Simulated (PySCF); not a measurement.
Settings: PySCF, density fitting, no solvent, no relativity; the PBE0-D3(BJ)/def2-TZVP geometry of a molecule is the same in every run. Shieldings use GIAOs. B97-2: 21 % exact exchange; wB97X-D: range-separated exact exchange.

HOMO energy (eV):

```json
{"molecule": "Fc1cc(F)cc(F)c1", "B97-2/pcSseg-2": "-7.47", "wB97X-D/pcSseg-2": "?"}
{"molecule": "O=[N+]([O-])c1cccs1", "B97-2/pcSseg-2": "-7.67", "wB97X-D/pcSseg-2": "-9.68"}
{"molecule": "NO", "B97-2/pcSseg-2": "-7.24", "wB97X-D/pcSseg-2": "-9.49"}
{"molecule": "Fc1cccc(F)c1F", "B97-2/pcSseg-2": "-7.37", "wB97X-D/pcSseg-2": "-9.39"}
{"molecule": "O=C(Cl)c1ccco1", "B97-2/pcSseg-2": "-7.38", "wB97X-D/pcSseg-2": "-9.37"}
{"molecule": "Fc1ccc(F)c(F)c1", "B97-2/pcSseg-2": "-7.10", "wB97X-D/pcSseg-2": "-9.11"}
{"molecule": "N", "B97-2/pcSseg-2": "-7.37", "wB97X-D/pcSseg-2": "-9.62"}
```

Problem. Predict the missing value of `Fc1cc(F)cc(F)c1` from the other molecules.

Solution. The functional change moves the other 6 molecules by -2.09 eV on average (standard deviation 0.13), which puts `Fc1cc(F)cc(F)c1` at -7.47 − 2.09 = -9.56 eV. A straight line through the pairs, y = 0.864x − 3.09, gives -9.54 eV. The run gave -9.49 eV: the mean change misses by 0.07, the line by 0.05 eV.

Problem. Which of the two rules would one have trusted beforehand?

Solution. Leaving out each listed molecule in turn and predicting it from the rest, the mean change misses by 0.129 eV on average and the line by 0.159; so the mean change, and for `Fc1cc(F)cc(F)c1` it wasn't the closer one.

Problem. How even is the effect, and which conclusions about the order would change?

Solution. Among the 6 molecules with both values given it runs from -2.25 eV for `N` to -1.99 eV for `O=C(Cl)c1ccco1`; `Fc1cc(F)cc(F)c1` moves by -2.02 eV, inside this range. The change is of one sign for all of them. Of the 15 pairs among the 6, 4 change order, the widest-spaced at B97-2/pcSseg-2 being `NO` and `O=C(Cl)c1ccco1`, 0.14 eV apart there.

The figures describe these molecules alone; neither level is taken as the truth.

Wall-clock times with 4 to 12 atoms in the input: B97-2/pcSseg-2 NMR shielding (7 runs), 0.82 to 69 s each; wB97X-D/pcSseg-2 NMR shielding (7 runs), 1 to 90 s each. They ran on one thread of various Arm Neoverse and Intel Xeon processors. This isn't a like-for-like benchmark. The hosts were shared, so the times are rough.
